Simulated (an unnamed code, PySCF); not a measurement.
The scaffold HS-X carries different groups X. All species are isolated molecules in the gas phase. One relaxed conformer stands for each flexible species; it need not be the lowest. Strings in code marks are SMILES.

Quantity: vertical ionisation energy (energy after one electron is removed minus that of the parent at the parent's geometry), in eV. The restricted reference of `S=CS` is unstable towards unrestricted orbitals.

Level 1: PBE-D3(BJ)/def2-TZVP // B3LYP-D3(BJ)/def2-TZVP (PySCF)
Level 2: PBE/6-31G* // B3LYP-D3(BJ)/def2-TZVP (PySCF)
Level 3: SVWN5/6-31G* // B3LYP-D3(BJ)/def2-TZVP (PySCF)
Level 4: HF/cc-pVTZ // B3LYP-D3(BJ)/def2-TZVP (unnamed code)

```csv
species,level 2,level 3,level 4
`CC#CS`,8.37,8.52,7.88
`CS`,9.26,9.42,8.30
`S=CS` (S–C–S–H torsion 180°),8.85,9.05,7.81
`CCS` (C–C–S–H torsion 62°),9.06,9.22,8.15
`COS` (C–O–S–H torsion 81°),9.27,9.43,8.57
`S`,10.33,10.54,9.20
`CC(C)S` (C–C–S–H torsion 64°),8.88,9.05,8.01
`[SiH3]OS` (Si–O–S–H torsion 88°),9.28,9.44,8.68
"`OCS` (H–O–C–S torsion 52°, O–C–S–H torsion 65°)",9.32,9.48,8.69
`FCS` (F–C–S–H torsion 76°),9.96,10.16,9.07
`OS` (H–O–S–H torsion 91°),9.69,9.87,8.91
`[SH][GeH3]`,9.42,9.54,8.62
```

Question: What does level 1 give for each, and how far do the other levels lie from it on average?

Answer: 
- `CC#CS`: 8.50
- `CS`: 9.28
- `S=CS` (S–C–S–H torsion 180°): 8.85
- `CCS` (C–C–S–H torsion 62°): 9.09
- `COS` (C–O–S–H torsion 81°): 9.35
- `S`: 10.35
- `CC(C)S` (C–C–S–H torsion 64°): 8.93
- `[SiH3]OS` (Si–O–S–H torsion 88°): 9.35
- `OCS` (H–O–C–S torsion 52°, O–C–S–H torsion 65°): 9.43
- `FCS` (F–C–S–H torsion 76°): 10.06
- `OS` (H–O–S–H torsion 91°): 9.74
- `[SH][GeH3]`: 9.47
Mean absolute difference from level 1, which has limits of its own, over these rows (drawn at random from the members that have all these levels): level 2 0.059 eV, level 3 0.111 eV, level 4 0.88 eV.
